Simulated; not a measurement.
The same path of CH5OPS (9 atoms, charge 0, multiplicity 1) was run 3 times with different band settings. The coordinate that changes most is the dihedral H5–O1–C2–S3.

Method: RKS PBE0/def2-SVP.

Relaxed end points:

```xyz
9
Properties=species:S:1:pos:R:3
O -0.354 0.487 -1.498
C 0.632 0.745 -0.573
S 1.370 -0.733 0.249
P -0.234 -1.518 1.381
H -1.145 0.193 -1.032
H 0.309 1.433 0.231
H 1.484 1.199 -1.101
H -1.247 -1.551 0.367
H -0.727 -0.302 1.960
```

```xyz
9
Properties=species:S:1:pos:R:3
O -0.604 0.352 -1.322
C 0.507 0.701 -0.578
S 1.273 -0.680 0.360
P -0.303 -1.337 1.624
H -0.343 -0.337 -1.946
H 0.199 1.485 0.130
H 1.344 1.091 -1.189
H -1.356 -1.235 0.664
H -0.628 -0.085 2.240
```

Common settings: movable images 9; spring 5.0 eV/Å²; start path IDPP; force threshold 0.05 eV/Å; iteration limit 60; end points relaxed.

| run | climbing image | optimiser |
| --- | --- | --- |
| 1 | yes | quadratic models (default) |
| 2 | from the first iteration | fire |
| 3 | from the first iteration | lbfgs |

(1) What does each run give, and how far can it be trusted?

Results:

(1) Run 1: converged after 7 iterations, highest image 0.074 eV above the first end. A vibrational analysis at the climbing image gives one clearly imaginary mode, 411i cm⁻¹: a first-order saddle point.
Run 2: converged after 32 iterations, highest image 0.073 eV above the first end. Another band between the same ends (9 images) ends at a top of the same energy, where a vibrational analysis finds 1 clearly imaginary mode.
Run 3: converged after 47 iterations, highest image 0.077 eV above the first end. The order of the stationary point at the top wasn't checked.

Wall times: PBE0/def2-SVP relaxation (2 runs, 9 atoms), 24 to 49 s each; PBE0/def2-SVP vibrational analysis, 54 s; PBE0/def2-SVP path search (3 runs, 9 atoms), 1.7 to 8.9 min each. They ran on one thread of AMD EPYC 9R45 (Zen 5). Launch command: `dft run input.yaml --threads 1 --pin off --max-ram 2048MiB --backend cpu --events-out ev --progress --plain --runs-dir out`. This isn't a like-for-like benchmark. The hosts were shared, so the times are rough. The program was a development build.
